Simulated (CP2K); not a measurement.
# Pade/SZV-MOLOPT-SR-GTH (core potential) run of HF (SMILES F)

Aim: the energy change on altering one bond length of HF at Pade/SZV-MOLOPT-SR-GTH (core potential), from 2 runs. 

The calculation is run with CP2K 2026.2.

9 further runs of the same task are left out: 8 that didn't finish, 1 set aside as unsound or not needed.

**1. Starting point**

HF has 2 atoms, charge 0, and is taken as a singlet. As SMILES, `F`. Geometry: relaxed at PBE0-D4/def2-TZVP.

Bond lengths: F1–H2 0.920 Å.

**2. The energy at Pade/SZV-MOLOPT-SR-GTH (core potential)**

The input, calc.inp:

```
&GLOBAL
    PROJECT_NAME calc
    RUN_TYPE ENERGY
    PRINT_LEVEL MEDIUM
&END GLOBAL

&FORCE_EVAL
    METHOD Quickstep
    &DFT
        BASIS_SET_FILE_NAME BASIS_MOLOPT
        POTENTIAL_FILE_NAME GTH_POTENTIALS
        CHARGE 0
        MULTIPLICITY 1
        &QS
            METHOD GPW
            EPS_DEFAULT 1.0E-10
        &END QS
        &MGRID
            CUTOFF 400
            REL_CUTOFF 50
            NGRIDS 4
        &END MGRID
        ! no periodic images
        &POISSON
            PERIODIC NONE
            POISSON_SOLVER MULTIPOLE
        &END POISSON
        ! SCF settings
        &SCF
            SCF_GUESS ATOMIC
            EPS_SCF 1.0E-06
            MAX_SCF 30
            &OT ON
                MINIMIZER DIIS
                PRECONDITIONER FULL_ALL
            &END OT
            &OUTER_SCF
                EPS_SCF 1.0E-06
                MAX_SCF 10
            &END OUTER_SCF
        &END SCF
        ! functional
        &XC
            &XC_FUNCTIONAL PADE
            &END XC_FUNCTIONAL
        &END XC
        &PRINT
            &MOMENTS
                PERIODIC F
                REFERENCE COM
                MAX_MOMENT 1
            &END MOMENTS
            &MO_CUBES
                NLUMO 1
                NHOMO -1
                WRITE_CUBE F
            &END MO_CUBES
            &HIRSHFELD OFF
            &END HIRSHFELD
        &END PRINT
    &END DFT
    ! atoms, cell and kinds
    &SUBSYS
        ! vacuum box
        &CELL
            ABC [angstrom] 7.8 7.3 7.4
            PERIODIC NONE
        &END CELL
        &COORD
            F     -0.390000     0.144600    -0.196400
            H      0.390000    -0.144600     0.196400
        &END COORD
        &TOPOLOGY
            &CENTER_COORDINATES
            &END CENTER_COORDINATES
        &END TOPOLOGY
        &KIND F
            BASIS_SET SZV-MOLOPT-SR-GTH-q7
            POTENTIAL GTH-PADE-q7
        &END KIND
        &KIND H
            BASIS_SET SZV-MOLOPT-SR-GTH-q1
            POTENTIAL GTH-PADE-q1
        &END KIND
    &END SUBSYS
&END FORCE_EVAL
```

Command:

```console
$ OMP_NUM_THREADS=1 cp2k.psmp calc.inp > calc.out
```

Output:

```text
CP2K| version string:                                       CP2K version 2026.2
[...]
 GLOBAL| Method name                                                        CP2K
[...]
 GLOBAL| Run type                                                         ENERGY
[...]
 DFT| Spin restricted Kohn-Sham (RKS) calculation                            RKS
 DFT| Multiplicity                                                             1
[...]
 DFT| Charge                                                                   0
[...]
 FUNCTIONAL| PADE:
 QS| Method:                                                                 GPW
[...]
 QS| Density cutoff [a.u.]:                                                200.0
[...]
 QS| Relative density cutoff [a.u.]:                                        25.0
[...]
                             - Atoms:                                          2
[...]
                             - Spherical basis functions:                      5
[...]
 Number of electrons:                                                          8
[...]
     1 OT DIIS     0.15E+00    0.1     0.45537510       -24.4516376753 -2.45E+01
[...]
    10 OT DIIS     0.15E+00    0.1     2.2544E-09       -24.7291931928 -3.01E-11
  *** SCF run converged in    10 steps ***
[...]
  Overlap energy of the core charge distribution:               0.00000001769213
  Self energy of the core charge distribution:                -64.66487018794484
  Core Hamiltonian energy:                                     18.76479726575069
  Hartree energy:                                              26.10752820446771
  Exchange-correlation energy:                                 -4.93664849272937
  Total energy:                                               -24.72919319276369
[...]
                     Mulliken Population Analysis
 #  Atom  Element  Kind  Atomic population                           Net charge
       1     F        1          7.459021                             -0.459021
       2     H        2          0.540979                              0.459021
 # Total charge                              8.000000                 -0.000000
[...]
  Dipole moment [Debye]
    X=  0.1739952E+01 Y= -0.6451099E+00 Z=  0.8762005E+00  Total=      2.0521519
[...]
 HOMO - LUMO gap [eV] :   14.865763
 ENERGY| Total FORCE_EVAL ( QS ) energy [hartree]            -24.729193192763688
[...]
```

Wall time 1.8 s (1 thread of Arm Neoverse V2, shared host); peak memory 0.38 GiB.

**3. The distorted shape at the same level**

The input, molecule.xyz:

```xyz
2

F     -0.507038     0.187994    -0.255339
H      0.390000    -0.144600     0.196400
```

The input, run.inp:

```
&GLOBAL
 PROJECT run
 RUN_TYPE ENERGY
 PRINT_LEVEL MEDIUM
&END GLOBAL

&FORCE_EVAL
 METHOD QUICKSTEP
 &DFT
  BASIS_SET_FILE_NAME BASIS_MOLOPT
  POTENTIAL_FILE_NAME GTH_POTENTIALS
  &QS
   METHOD GPW
   EPS_DEFAULT 1.0E-10
  &END QS
  &MGRID
   CUTOFF 400
   REL_CUTOFF 50
   NGRIDS 4
  &END MGRID
  &POISSON
   PERIODIC NONE
   POISSON_SOLVER MULTIPOLE
  &END POISSON
  &SCF
   SCF_GUESS ATOMIC
   EPS_SCF 1.0E-06
   MAX_SCF 100
   ADDED_MOS 10
   &DIAGONALIZATION
    ALGORITHM STANDARD
   &END DIAGONALIZATION
   &MIXING
    METHOD BROYDEN_MIXING
    ALPHA 0.3
    NBUFFER 4
   &END MIXING
  &END SCF
  &XC
   &XC_FUNCTIONAL PADE
   &END XC_FUNCTIONAL
  &END XC
  &PRINT
   &MOMENTS
    PERIODIC F
    REFERENCE COM
    MAX_MOMENT 1
   &END MOMENTS
   &MO ON
    ENERGIES T
    OCCUPATION_NUMBERS T
    NDIGITS 6
    &EACH
     QS_SCF 0
    &END EACH
    ADD_LAST NUMERIC
   &END MO
   &HIRSHFELD OFF
   &END HIRSHFELD
  &END PRINT
 &END DFT
 &SUBSYS
  &CELL
   ABC 7.9 7.3 7.5
   PERIODIC NONE
  &END CELL
  &TOPOLOGY
   COORD_FILE_NAME molecule.xyz
   COORD_FILE_FORMAT XYZ
   &CENTER_COORDINATES
   &END CENTER_COORDINATES
  &END TOPOLOGY
  &KIND F
   BASIS_SET SZV-MOLOPT-SR-GTH-q7
   POTENTIAL GTH-PADE-q7
  &END KIND
  &KIND H
   BASIS_SET SZV-MOLOPT-SR-GTH-q1
   POTENTIAL GTH-PADE-q1
  &END KIND
 &END SUBSYS
&END FORCE_EVAL
```

Command:

```console
$ OMP_NUM_THREADS=1 cp2k.psmp -i run.inp > run.out 2>&1
```

Output:

```text
CP2K| version string:                                       CP2K version 2026.2
[...]
 GLOBAL| Method name                                                        CP2K
[...]
 GLOBAL| Run type                                                         ENERGY
[...]
 *** WARNING in qs_environment.F:2210 :: More added MOs requested than     ***
 *** available. The full set of unoccupied MOs will be used. Use           ***
 *** 'ADDED_MOS -1' to always use all available MOs and to get rid of this ***
[...]
 DFT| Spin restricted Kohn-Sham (RKS) calculation                            RKS
 DFT| Multiplicity                                                             1
[...]
 DFT| Charge                                                                   0
[...]
 FUNCTIONAL| PADE:
 QS| Method:                                                                 GPW
[...]
 QS| Density cutoff [a.u.]:                                                200.0
[...]
 QS| Relative density cutoff [a.u.]:                                        25.0
[...]
                             - Atoms:                                          2
[...]
                             - Spherical basis functions:                      5
[...]
 Number of electrons:                                                          8
[...]
     1 NoMix/Diag. 0.30E+00    0.1     0.87708531       -24.5855956449 -2.46E+01
[...]
    13 Broy./Diag. 0.30E+00    0.2     0.00000090       -24.7382841157  5.62E-05
  *** SCF run converged in    13 steps ***
[...]
  Overlap energy of the core charge distribution:               0.00000000005204
  Self energy of the core charge distribution:                -64.66487018794484
  Core Hamiltonian energy:                                     18.65530452646905
  Hartree energy:                                              26.16951822208257
  Exchange-correlation energy:                                 -4.89823667632391
  Total energy:                                               -24.73828411566509
[...]
                     Mulliken Population Analysis
 #  Atom  Element  Kind  Atomic population                           Net charge
       1     F        1          7.430761                             -0.430761
       2     H        2          0.569239                              0.430761
 # Total charge                              8.000000                 -0.000000
[...]
  Dipole moment [Debye]
    X=  0.1836653E+01 Y= -0.6810205E+00 Z=  0.9249568E+00  Total=      2.1662479
 ENERGY| Total FORCE_EVAL ( QS ) energy [hartree]            -24.738284115665092
[...]
```

Wall time 2.8 s (1 thread of Arm Neoverse V2, shared host); peak memory 0.56 GiB.

**4. Outcome**

Level: Pade/SZV-MOLOPT-SR-GTH (core potential).

| quantity | value |
| --- | --- |
| first shape: total energy | -24.72919 Eh |
| first shape: dipole moment | 2.05 D |
| first shape: HOMO energy | -8.47 eV |
| first shape: LUMO energy | 6.40 eV |
| first shape: HOMO–LUMO gap | 14.87 eV |
| distorted shape: total energy | -24.73828 Eh |
| distorted shape: dipole moment | 2.17 D |
| distorted shape: HOMO energy | -7.91 eV |
| distorted shape: LUMO energy | 2.96 eV |
| distorted shape: HOMO–LUMO gap | 10.88 eV |
| energy change with the F1–H2 bond stretched from 0.920 to 1.058 Å | -0.247 eV |

**Reading.** With the F1–H2 bond stretched from 0.920 to 1.058 Å the energy falls by 0.25 eV (23.9 kJ/mol). The first shape isn't relaxed at this level, so the change isn't measured from a minimum. The minimal basis adds a large error of its own.
